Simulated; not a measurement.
# Nudged elastic band run: CH4NSi, charge +1

input.yaml

```yaml
crystal:
  periodic: [false, false, false]
  atoms:
    - { symbol: C, position_ang: [-0.766332, -1.68877, 0.191686] }
    - { symbol: "N", position_ang: [-0.289891, -0.640067, 0.0673] }
    - { symbol: Si, position_ang: [0.48023, 1.058693, -0.120769] }
    - { symbol: H, position_ang: [-1.217133, -2.683616, 0.308928] }
    - { symbol: H, position_ang: [-0.04486, 1.466851, -1.453664] }
    - { symbol: H, position_ang: [-0.092266, 1.762641, 1.060627] }
    - { symbol: H, position_ang: [1.930252, 0.724258, -0.054108] }
total_charge: 1
basis:
  gaussian: { orbitals: def2-SVP }
hamiltonian:
  xc: pbe
  dispersion: d4
neb:
  order_check: false
  images: 7
  f_tol: 0.03
  max_iterations: 60
  final_atoms:
    - { symbol: C, position_ang: [-1.13969702, -0.94322877, 1.11879081] }
    - { symbol: "N", position_ang: [-0.46070501, -1.04227152, 0.10018949] }
    - { symbol: Si, position_ang: [0.39240089, 0.78907675, -0.13789426] }
    - { symbol: H, position_ang: [-0.26469029, -1.80183637, -0.58317913] }
    - { symbol: H, position_ang: [-0.18338701, 1.10931502, -1.47375345] }
    - { symbol: H, position_ang: [-0.16160403, 1.525521, 1.03273142] }
    - { symbol: H, position_ang: [1.81768246, 0.36341388, -0.05688487] }
  initial_path:
    images:
      - { positions_ang: [[-0.766332, -1.68877, 0.191686], [-0.289891, -0.640067, 0.0673], [0.48023, 1.058693, -0.120769], [-1.217133, -2.683616, 0.308928], [-0.04486, 1.466851, -1.453664], [-0.092266, 1.762641, 1.060627], [1.930252, 0.724258, -0.054108]] }
      - { positions_ang: [[-0.78111763, -1.69329806, 0.33485486], [-0.30754681, -0.66212428, 0.15370701], [0.46027655, 1.01438191, -0.12023226], [-1.0770978, -2.41082228, 0.0967387], [-0.09521971, 1.34835414, -1.44488163], [-0.09541805, 1.74567662, 1.04008652], [1.89612344, 0.65782195, -0.0602732]] }
      - { positions_ang: [[-0.79590325, -1.69782611, 0.47802372], [-0.32520262, -0.68418157, 0.24011402], [0.4403231, 0.97007082, -0.11969552], [-0.9370626, -2.13802857, -0.11545061], [-0.14557941, 1.22985729, -1.43609925], [-0.0985701, 1.72871224, 1.01954605], [1.86199489, 0.5913859, -0.0664384]] }
      - { positions_ang: [[-0.81068888, -1.70235417, 0.62119258], [-0.34285844, -0.70623885, 0.32652102], [0.42036965, 0.92575973, -0.11915878], [-0.7970274, -1.86523485, -0.32763991], [-0.19593912, 1.11136043, -1.42731688], [-0.10172215, 1.71174785, 0.99900557], [1.82786633, 0.52494986, -0.0726036]] }
      - { positions_ang: [[-0.82547451, -1.70688223, 0.76436144], [-0.36051425, -0.72829614, 0.41292803], [0.4004162, 0.88144864, -0.11862204], [-0.6569922, -1.59244113, -0.53982922], [-0.24629883, 0.99286358, -1.4185345], [-0.1048742, 1.69478347, 0.97846509], [1.79373778, 0.45851381, -0.0787688]] }
      - { positions_ang: [[-0.90403013, -1.51596886, 0.85296878], [-0.38556194, -0.80678998, 0.33474339], [0.39841237, 0.85835567, -0.1234401], [-0.55891672, -1.64478994, -0.5506667], [-0.23057087, 1.02197644, -1.43233924], [-0.11905666, 1.65246786, 0.99203167], [1.79972395, 0.43473883, -0.07329782]] }
      - { positions_ang: [[-0.98258576, -1.3250555, 0.94157613], [-0.41060963, -0.88528383, 0.25655876], [0.39640855, 0.83526269, -0.12825815], [-0.46084124, -1.69713875, -0.56150418], [-0.21484292, 1.0510893, -1.44614398], [-0.13323911, 1.61015224, 1.00559825], [1.80571012, 0.41096385, -0.06782683]] }
      - { positions_ang: [[-1.06114139, -1.13414213, 1.03018347], [-0.43565732, -0.96377767, 0.17837412], [0.39440472, 0.81216972, -0.13307621], [-0.36276577, -1.74948756, -0.57234165], [-0.19911497, 1.08020216, -1.45994871], [-0.14742157, 1.56783662, 1.01916484], [1.81169629, 0.38718886, -0.06235585]] }
      - { positions_ang: [[-1.13969702, -0.94322877, 1.11879081], [-0.46070501, -1.04227152, 0.10018949], [0.39240089, 0.78907675, -0.13789426], [-0.26469029, -1.80183637, -0.58317913], [-0.18338701, 1.10931502, -1.47375345], [-0.16160403, 1.525521, 1.03273142], [1.81768246, 0.36341388, -0.05688487]] }
```

Launched with:

```bash
$ dft run input.yaml --threads 1 --pin off --max-ram 2048MiB --backend cpu --events-out ev --progress --plain --runs-dir out
```

Output, in part (warnings, iteration lines, the closing report on the highest movable image, with atoms numbered from 0):

```
NEB end point (image 0): max|allowed force component| = 1.777e-2 eV/Å (the criterion of neb.relax_end_points is 1.000e-2)
NEB end point (image 8): max|allowed force component| = 7.761e-3 eV/Å (the criterion of neb.relax_end_points is 1.000e-2)
NEB iter   1: max|band force component| = 2.989e1 eV/Å  barrier→ = 6.6336 eV  barrier← = 4.3416 eV  Δτ_max = 0.1996 Å  (223 SCF iters)
NEB iter   2: max|band force component| = 2.654e0 eV/Å  barrier→ = 2.9472 eV  barrier← = 0.6552 eV  Δτ_max = 0.1966 Å  (216 SCF iters)
NEB iter   3: max|band force component| = 2.027e0 eV/Å  barrier→ = 2.8767 eV  barrier← = 0.5847 eV  Δτ_max = 0.1392 Å  (187 SCF iters)
NEB iter   4: max|band force component| = 1.809e0 eV/Å  barrier→ = 2.7560 eV  barrier← = 0.4640 eV  Δτ_max = 0.1809 Å  (187 SCF iters)
NEB iter   5: max|band force component| = 2.499e0 eV/Å  barrier→ = 2.7095 eV  barrier← = 0.4175 eV  Δτ_max = 0.1020 Å  (194 SCF iters)
NEB iter   6: max|band force component| = 1.217e0 eV/Å  barrier→ = 2.8389 eV  barrier← = 0.5469 eV  Δτ_max = 0.1558 Å  (201 SCF iters)
NEB iter   7: max|band force component| = 7.327e-1 eV/Å  barrier→ = 2.9304 eV  barrier← = 0.6385 eV  Δτ_max = 0.1336 Å  (199 SCF iters)
NEB iter   8: max|band force component| = 4.262e-1 eV/Å  barrier→ = 2.9327 eV  barrier← = 0.6407 eV  CI = image 4  Δτ_max = 0.0457 Å  (189 SCF iters)
NEB iter   9: max|band force component| = 1.119e-1 eV/Å  barrier→ = 2.9315 eV  barrier← = 0.6395 eV  CI = image 4  Δτ_max = 0.0555 Å  (189 SCF iters)
NEB iter  10: max|band force component| = 2.078e-1 eV/Å  barrier→ = 2.9314 eV  barrier← = 0.6394 eV  CI = image 4  Δτ_max = 0.0276 Å  (191 SCF iters)
NEB iter  11: max|band force component| = 3.965e-2 eV/Å  barrier→ = 2.9314 eV  barrier← = 0.6394 eV  CI = image 4  Δτ_max = 0.0546 Å  (186 SCF iters)
NEB iter  12: max|band force component| = 5.183e-2 eV/Å  barrier→ = 2.9314 eV  barrier← = 0.6394 eV  CI = image 4  Δτ_max = 0.0178 Å  (165 SCF iters)
NEB iter  13: max|band force component| = 4.882e-2 eV/Å  barrier→ = 2.9313 eV  barrier← = 0.6393 eV  CI = image 4  Δτ_max = 0.0094 Å  (182 SCF iters)
NEB iter  14: max|band force component| = 2.224e-2 eV/Å  barrier→ = 2.9312 eV  barrier← = 0.6392 eV  CI = image 4  Δτ_max = 0.0000 Å  (364 SCF iters)
Total energy: -10446.77258946 eV, -383.9118115857 hartree
Atom 0 at    -0.683720    -1.862971     0.798386 Å, force    -0.001672     0.003391    -0.000278 eV/Å
Atom 1 at    -0.314551    -0.819918     0.308678 Å, force    -0.005211    -0.001937    -0.000680 eV/Å
Atom 2 at     0.433564     0.915444    -0.123471 Å, force     0.001097    -0.001251    -0.001162 eV/Å
Atom 3 at    -1.008745    -1.646646    -0.431851 Å, force     0.005849    -0.000969     0.001057 eV/Å
Atom 4 at    -0.132372     1.089102    -1.490045 Å, force    -0.000808     0.000913     0.000720 eV/Å
Atom 5 at    -0.180487     1.721679     0.967853 Å, force     0.000432    -0.000236     0.001634 eV/Å
Atom 6 at     1.886312     0.603300    -0.029549 Å, force     0.000313     0.000088    -0.001292 eV/Å
Dipole moment:    -0.071847     0.041466    -0.261565 e Å
```

The forces met the threshold. Neighbouring images differ by up to 1.2 eV, so the band resolves the path poorly. A vibrational analysis at the climbing image gives 2 clearly imaginary modes (1193i, 112i cm⁻¹): a point of higher order, so a lower path passes nearby. The orbitals stay closed-shell, which can raise the energy where a bond breaks towards radicals; this wasn't checked here. Limits of this set-up: the dipole of an ion depends on the origin.

Final band (atoms are numbered from 1 in the order of the input):

```
image  path coordinate (Å)  energy (eV)  C1–H4 (Å)  N2–H4 (Å)
    0                 0.00         0.00       1.10       2.26
    1                 0.49         0.08       1.09       2.25
    2                 0.99         0.52       1.08       2.16
    3                 1.48         1.77       1.11       1.80
    4                 1.97         2.93       1.29       1.31
    5                 2.45         2.46       1.76       1.07
    6                 2.93         2.34       2.03       1.04
    7                 3.41         2.31       2.08       1.04
    8                 3.89         2.29       2.10       1.04
```

The run took 2.3 min on 1 thread of Arm Neoverse V1, with other jobs on the host, peak memory 0.23 GiB.
